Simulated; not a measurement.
# Nudged elastic band run: C2H4FNO

Input:

```yaml
crystal:
  periodic: [false, false, false]
  atoms:
    - { symbol: "N", position_ang: [-0.401152, 0.044563, -1.469835] }
    - { symbol: C, position_ang: [0.56586, -0.199692, -0.479735] }
    - { symbol: C, position_ang: [0.334639, -0.113163, 0.829667] }
    - { symbol: O, position_ang: [-0.794125, 0.381098, 1.377556] }
    - { symbol: F, position_ang: [1.242652, -0.510341, 1.740413] }
    - { symbol: H, position_ang: [-1.232603, 0.461106, -1.055165] }
    - { symbol: H, position_ang: [-0.051531, 0.688586, -2.177348] }
    - { symbol: H, position_ang: [1.546826, -0.541408, -0.81178] }
    - { symbol: H, position_ang: [-1.122166, -0.257048, 2.028925] }
basis:
  gaussian: { orbitals: cc-pVDZ }
hamiltonian:
  xc: pbe0
  dispersion: d4
neb:
  order_check: false
  images: 5
  f_tol: 0.05
  max_iterations: 47
  final_atoms:
    - { symbol: "N", position_ang: [-0.20519997, 0.4652736, -1.45568558] }
    - { symbol: C, position_ang: [0.57632974, -0.18779444, -0.4870968] }
    - { symbol: C, position_ang: [0.33475545, -0.13652002, 0.82201799] }
    - { symbol: O, position_ang: [-0.69068884, 0.53916607, 1.38110323] }
    - { symbol: F, position_ang: [1.16387216, -0.69066505, 1.7259702] }
    - { symbol: H, position_ang: [-0.44998576, -0.16162771, -2.22037981] }
    - { symbol: H, position_ang: [-1.06774314, 0.8126638, -1.04081235] }
    - { symbol: H, position_ang: [1.49170963, -0.67404271, -0.82616953] }
    - { symbol: H, position_ang: [-1.06464926, -0.01275253, 2.08375065] }
  initial_path:
    images:
      - { positions_ang: [[-0.401152, 0.044563, -1.469835], [0.56586, -0.199692, -0.479735], [0.334639, -0.113163, 0.829667], [-0.794125, 0.381098, 1.377556], [1.242652, -0.510341, 1.740413], [-1.232603, 0.461106, -1.055165], [-0.051531, 0.688586, -2.177348], [1.546826, -0.541408, -0.81178], [-1.122166, -0.257048, 2.028925]] }
      - { positions_ang: [[-0.42742873, 0.11540671, -1.43261487], [0.51193165, -0.14048651, -0.45590394], [0.27852051, -0.14888681, 0.84846895], [-0.85536499, 0.22648644, 1.40159339], [1.24199503, -0.51963305, 1.72023347], [-0.95875912, 0.73894638, -1.25822755], [-0.16533058, 0.35227961, -2.19136779], [1.5146593, -0.38979623, -0.81250743], [-1.05182306, -0.28061554, 2.16302376]] }
      - { positions_ang: [[-0.45370545, 0.18625042, -1.39539474], [0.4580033, -0.08128102, -0.43207287], [0.22240202, -0.18461063, 0.86727091], [-0.91660499, 0.07187487, 1.42563078], [1.24133806, -0.5289251, 1.70005394], [-0.68491525, 1.01678675, -1.4612901], [-0.27913016, 0.01597323, -2.20538758], [1.48249261, -0.23818445, -0.81323486], [-0.98148013, -0.30418308, 2.29712253]] }
      - { positions_ang: [[-0.47998218, 0.25709413, -1.35817461], [0.40407494, -0.02207552, -0.40824181], [0.16628353, -0.22033444, 0.88607286], [-0.97784498, -0.08273669, 1.44966817], [1.24068109, -0.53821714, 1.67987441], [-0.41107137, 1.29462713, -1.66435265], [-0.39292975, -0.32033316, -2.21940736], [1.45032591, -0.08657268, -0.81396229], [-0.91113719, -0.32775062, 2.43122129]] }
      - { positions_ang: [[-0.38838811, 0.32648728, -1.39067827], [0.46149321, -0.07731516, -0.43452681], [0.22244083, -0.1923963, 0.86472123], [-0.88212627, 0.12456423, 1.42681319], [1.21507811, -0.58903311, 1.69523967], [-0.42404284, 0.80920885, -1.84969503], [-0.61786754, 0.05733249, -1.82654236], [1.46412048, -0.28239602, -0.81803137], [-0.96230788, -0.22275125, 2.31539775]] }
      - { positions_ang: [[-0.29679404, 0.39588044, -1.42318193], [0.51891147, -0.1325548, -0.4608118], [0.27859814, -0.16445816, 0.84336961], [-0.78640756, 0.33186515, 1.40395821], [1.18947514, -0.63984908, 1.71060494], [-0.4370143, 0.32379057, -2.03503742], [-0.84280534, 0.43499814, -1.43367735], [1.47791506, -0.47821937, -0.82210045], [-1.01347857, -0.11775189, 2.1995742]] }
      - { positions_ang: [[-0.20519997, 0.4652736, -1.45568558], [0.57632974, -0.18779444, -0.4870968], [0.33475545, -0.13652002, 0.82201799], [-0.69068884, 0.53916607, 1.38110323], [1.16387216, -0.69066505, 1.7259702], [-0.44998576, -0.16162771, -2.22037981], [-1.06774314, 0.8126638, -1.04081235], [1.49170963, -0.67404271, -0.82616953], [-1.06464926, -0.01275253, 2.08375065]] }
```

Launched with:

```bash
$ dft run input.yaml --threads 1 --pin off --max-ram 2048MiB --backend cpu --events-out ev --progress --plain --runs-dir out
```

Output, in part (warnings, iteration lines, the closing report on the highest movable image, with atoms numbered from 0):

```
NEB end point (image 0): max|allowed force component| = 1.071e-2 eV/Å (the criterion of neb.relax_end_points is 1.000e-2)
NEB end point (image 6): max|allowed force component| = 7.644e-3 eV/Å (the criterion of neb.relax_end_points is 1.000e-2)
NEB iter   1: max|band force component| = 1.228e2 eV/Å  barrier→ = 27.3411 eV  barrier← = 27.3329 eV  Δτ_max = 0.1842 Å  (189 SCF iters)
NEB iter   2: max|band force component| = 8.233e1 eV/Å  barrier→ = 16.5312 eV  barrier← = 16.5229 eV  Δτ_max = 0.1873 Å  (153 SCF iters)
NEB iter   3: max|band force component| = 2.436e1 eV/Å  barrier→ = 6.3174 eV  barrier← = 6.3091 eV  Δτ_max = 0.1960 Å  (160 SCF iters)
NEB iter   4: max|band force component| = 1.367e1 eV/Å  barrier→ = 2.5386 eV  barrier← = 2.5303 eV  Δτ_max = 0.1902 Å  (160 SCF iters)
NEB iter   5: max|band force component| = 7.468e0 eV/Å  barrier→ = 0.9664 eV  barrier← = 0.9582 eV  Δτ_max = 0.1956 Å  (154 SCF iters)
NEB iter   6: max|band force component| = 3.131e0 eV/Å  barrier→ = 0.8981 eV  barrier← = 0.8899 eV  Δτ_max = 0.1986 Å  (153 SCF iters)
NEB iter   7: max|band force component| = 1.935e0 eV/Å  barrier→ = 0.3880 eV  barrier← = 0.3797 eV  Δτ_max = 0.1989 Å  (150 SCF iters)
NEB iter   8: max|band force component| = 1.366e0 eV/Å  barrier→ = 0.2426 eV  barrier← = 0.2343 eV  Δτ_max = 0.2000 Å  (154 SCF iters)
NEB iter   9: max|band force component| = 4.473e0 eV/Å  barrier→ = 0.8738 eV  barrier← = 0.8656 eV  Δτ_max = 0.1004 Å  (151 SCF iters)
NEB iter  10: max|band force component| = 6.005e-1 eV/Å  barrier→ = 0.2502 eV  barrier← = 0.2419 eV  Δτ_max = 0.0704 Å  (151 SCF iters)
NEB iter  11: max|band force component| = 7.125e-1 eV/Å  barrier→ = 0.1929 eV  barrier← = 0.1846 eV  Δτ_max = 0.0360 Å  (146 SCF iters)
NEB iter  12: max|band force component| = 3.507e-1 eV/Å  barrier→ = 0.1647 eV  barrier← = 0.1565 eV  CI = image 4  Δτ_max = 0.0722 Å  (148 SCF iters)
NEB iter  13: max|band force component| = 4.540e-1 eV/Å  barrier→ = 0.1296 eV  barrier← = 0.1213 eV  CI = image 3  Δτ_max = 0.0721 Å  (146 SCF iters)
NEB iter  14: max|band force component| = 4.400e-1 eV/Å  barrier→ = 0.1303 eV  barrier← = 0.1220 eV  CI = image 3  Δτ_max = 0.0715 Å  (153 SCF iters)
NEB iter  15: max|band force component| = 4.285e-1 eV/Å  barrier→ = 0.1291 eV  barrier← = 0.1208 eV  CI = image 3  Δτ_max = 0.0614 Å  (154 SCF iters)
NEB iter  16: max|band force component| = 1.209e-1 eV/Å  barrier→ = 0.1289 eV  barrier← = 0.1206 eV  CI = image 3  Δτ_max = 0.0721 Å  (154 SCF iters)
NEB iter  17: max|band force component| = 1.455e-1 eV/Å  barrier→ = 0.1287 eV  barrier← = 0.1205 eV  CI = image 3  Δτ_max = 0.0132 Å  (157 SCF iters)
NEB iter  18: max|band force component| = 5.710e-2 eV/Å  barrier→ = 0.1287 eV  barrier← = 0.1205 eV  CI = image 3  Δτ_max = 0.0140 Å  (135 SCF iters)
NEB iter  19: max|band force component| = 3.391e-2 eV/Å  barrier→ = 0.1288 eV  barrier← = 0.1205 eV  CI = image 3  Δτ_max = 0.0000 Å  (273 SCF iters)
Total energy: -8383.65551697 eV, -308.0936576029 hartree
Atom 0 at    -0.502838     0.477745    -1.319430 Å, force    -0.007085     0.004106    -0.000070 eV/Å
Atom 1 at     0.519036     0.111454    -0.408150 Å, force     0.004249    -0.003136     0.004668 eV/Å
Atom 2 at     0.223712    -0.240778     0.844124 Å, force     0.005706     0.006211     0.005426 eV/Å
Atom 3 at    -1.002570    -0.366465     1.361657 Å, force    -0.002915    -0.004065    -0.002181 eV/Å
Atom 4 at     1.189371    -0.586314     1.713269 Å, force    -0.003072    -0.001454    -0.003333 eV/Å
Atom 5 at    -0.134497     1.107647    -2.027634 Å, force     0.002149    -0.000867    -0.001401 eV/Å
Atom 6 at    -0.860490    -0.337330    -1.817938 Å, force     0.000468    -0.001768    -0.001009 eV/Å
Atom 7 at     1.577862     0.087001    -0.686597 Å, force    -0.001013    -0.000209    -0.001073 eV/Å
Atom 8 at    -0.921186    -0.299259     2.323397 Å, force     0.001513     0.001180    -0.001026 eV/Å
Dipole moment:     0.037593    -0.028993    -0.041863 e Å
```

The run converged. A structure lower than the last end lies on the path between it and the top, so the climb from that side starts below the end, which may itself be a saddle point or a shallow side well. A vibrational analysis at the climbing image gives one clearly imaginary mode, 127i cm⁻¹: a first-order saddle point.

Final band (atoms are numbered from 1 in the order of the input):

| image | path coordinate (Å) | energy (eV) | dihedral H6–N1–C2–C3 (°) |
| --- | --- | --- | --- |
| 0 | 0.00 | 0.000 | 11 |
| 1 | 0.96 | 0.097 | 56 |
| 2 | 1.91 | 0.127 | 105 |
| 3 | 2.87 | 0.129 | 153 |
| 4 | 3.75 | 0.068 | -166 |
| 5 | 4.64 | 0.003 | -123 |
| 6 | 5.52 | 0.008 | -132 |

Run time: 9.9 min on 1 thread of Arm Neoverse N1, on a shared host, peak memory 0.19 GiB.
